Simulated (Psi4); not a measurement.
**C2HFN+ (SMILES Fc1[cH+]n1): HF/STO-3G (sweep point 1)**

What is the vertical ionisation energy of C2HFN+ at HF/STO-3G (sweep point 1)? 

Program for the calculation: Psi4 1.11.

### Step 1. The system as given

C2HFN+ has 5 atoms, charge +1, and is taken as a singlet. SMILES: `Fc1[cH+]n1`. Geometry: relaxed at GFN2-xTB.

Bond lengths: F1–C2 1.237 Å, C2–C3 1.374 Å, C2–N4 1.339 Å, C3–N4 1.333 Å, C3–H5 1.083 Å. Angles: F1–C2–C3 154.3°, F1–C2–N4 146.9°, C3–C2–N4 58.8°, C2–C3–N4 59.3°, C2–N4–C3 61.9°, C2–C3–H5 155.9°, N4–C3–H5 144.8°.

### Step 2. A single-point energy at HF/STO-3G (sweep point 1)

input.dat

```
memory 1.6 GB

molecule {
  1 1
  F      0.149560    -1.546570     1.034770
  C     -0.050600    -0.614570     0.246480
  C      0.095300     0.673310    -0.210680
  N     -0.656780    -0.204000    -0.874210
  H      0.462520     1.691830    -0.196360
  symmetry c1
}

set globals {
  reference rhf
  puream true
  scf_type pk
}

energy('scf/STO-3G')
```

Started as:

```console
$ psi4 input.dat output.dat -n 1
```

output.dat, cut to the lines that bear on the results:

```text
[...]
  Running in c1 symmetry.
[...]
  Nuclear repulsion =  102.200524174314381
[...]
  Multiplicity = 1
[...]
  Nalpha       = 14
  Nbeta        = 14
[...]
    Number of basis functions: 21
[...]
   @RHF iter   1:  -226.63821612551237   -1.27597e+00   2.21409e-02 DIIS/ADIIS
[...]
   @RHF iter  10:  -226.78215395995213   -1.06169e-09   1.50987e-07 DIIS
[...]
    Orbital Energies [Eh]
    ---------------------
    Doubly Occupied:
       1A    -26.479408     2A    -15.846991     3A    -11.639659
       4A    -11.542072     5A     -1.973329     6A     -1.725425
       7A     -1.155088     8A     -1.123904     9A     -1.023881
      10A     -0.986816    11A     -0.963148    12A     -0.872926
      13A     -0.796974    14A     -0.724912
[...]
  @RHF Final Energy:  -226.78215395995213
   => Energetics <=
    Nuclear Repulsion Energy =            102.2005241743143813
    One-Electron Energy =                -504.2562876273696020
    Two-Electron Energy =                 175.2736094931030664
    Total Energy =                       -226.7821539599521259
[...]
 Multipole Moments:
 ------------------------------------------------------------------------------------
     Multipole            Electronic (a.u.)      Nuclear  (a.u.)        Total (a.u.)
 ------------------------------------------------------------------------------------
 L = 1.  Multiply by 2.5417464519 to convert [e a0] to [Debye]
 Dipole X            :          0.1675344            0.2936069            0.4611413
 Dipole Y            :         -1.8453983            3.0410754            1.1956771
 Dipole Z            :          1.2180396           -1.1565381            0.0615015
 Magnitude           :                                                    1.2829955
[...]
```

It took 1.4 s on 1 thread of Intel Xeon Platinum 8488C (Sapphire Rapids), shared host; peak memory 0.18 GiB.

### Step 3. Doublet [C2HFN]2+ at the same level

c2hfn.in

```
memory 1600 MB

molecule mol {
  2 2
  F      0.149560    -1.546570     1.034770
  C     -0.050600    -0.614570     0.246480
  C      0.095300     0.673310    -0.210680
  N     -0.656780    -0.204000    -0.874210
  H      0.462520     1.691830    -0.196360
  symmetry c1
}

set {
  basis     STO-3G
  reference uhf
  puream    true
  scf_type  pk
  maxiter   150
}

e = energy("hf")
```

Started as:

```console
$ psi4 c2hfn.in c2hfn.out -n 1
```

c2hfn.out, cut to the lines that bear on the results:

```text
[...]
  Running in c1 symmetry.
[...]
  Nuclear repulsion =  102.200524174314381
[...]
  Multiplicity = 2
[...]
  Nalpha       = 14
  Nbeta        = 13
[...]
    Number of basis functions: 21
[...]
   @UHF iter   1:  -225.88726273141893   -5.25019e-01   2.54299e-02 ADIIS/DIIS
[...]
   @UHF iter  16:  -226.10288636551547   -3.42135e-09   7.76737e-07 DIIS
[...]
   @S^2 Observed:                8.853334345E-01
[...]
    Orbital Energies [Eh]
    ---------------------
    Alpha Occupied:
       1A    -26.873644     2A    -16.353628     3A    -12.060032
       4A    -11.956087     5A     -2.302946     6A     -2.131214
       7A     -1.561048     8A     -1.481998     9A     -1.385188
      10A     -1.331773    11A     -1.317972    12A     -1.271413
      13A     -1.181717    14A     -1.142088
    Alpha Virtual:
      15A     -0.539459    16A     -0.407458    17A     -0.225567
      18A     -0.213580    19A     -0.113780    20A      0.100854
      21A      0.323514
[...]
  @UHF Final Energy:  -226.10288636551547
   => Energetics <=
    Nuclear Repulsion Energy =            102.2005241743143813
    One-Electron Energy =                -493.4601593102490824
    Two-Electron Energy =                 165.1567487704191990
    Total Energy =                       -226.1028863655154737
  UHF NO Occupations:
  HONO-2 :   12  A 1.9982229
  HONO-1 :   13  A 1.9339231
[...]
 Multipole Moments:
 ------------------------------------------------------------------------------------
     Multipole            Electronic (a.u.)      Nuclear  (a.u.)        Total (a.u.)
 ------------------------------------------------------------------------------------
 L = 1.  Multiply by 2.5417464519 to convert [e a0] to [Debye]
 Dipole X            :         -0.1873743            0.2936069            0.1062325
 Dipole Y            :         -1.1369306            3.0410754            1.9041448
 Dipole Z            :          0.3162087           -1.1565381           -0.8403294
 Magnitude           :                                                    2.0840360
[...]
```

Run time: 1.4 s. Hardware: 1 thread of Intel Xeon Platinum 8488C (Sapphire Rapids), shared host; peak memory 0.18 GiB.

### Step 4. Summary of results

At HF/STO-3G (sweep point 1):

```
                                             quantity          value
                         singlet C2HFN+: total energy  -226.78215 Eh
                          singlet C2HFN+: HOMO energy      -19.73 eV
                          singlet C2HFN+: LUMO energy       -3.19 eV
                        singlet C2HFN+: HOMO–LUMO gap       16.54 eV
                      doublet [C2HFN]2+: total energy  -226.10289 Eh
doublet [C2HFN]2+: HOMO energy (highest over α and β)      -31.01 eV
 doublet [C2HFN]2+: LUMO energy (lowest over α and β)      -16.67 eV
                              doublet [C2HFN]2+: ⟨S²⟩          0.885
 vertical ionisation energy (to the doublet dication)      18.484 eV
```

Removing an electron at fixed nuclei costs 18.48 eV (1783 kJ/mol). The negative HOMO energy of the first species, 19.73 eV, lies 1.24 eV above that difference. In a minimal basis such a difference can be off by several eV, whatever the method. ⟨S²⟩ (doublet [C2HFN]2+) is 0.89 where a pure doublet has 0.75: the reference is spin-contaminated.
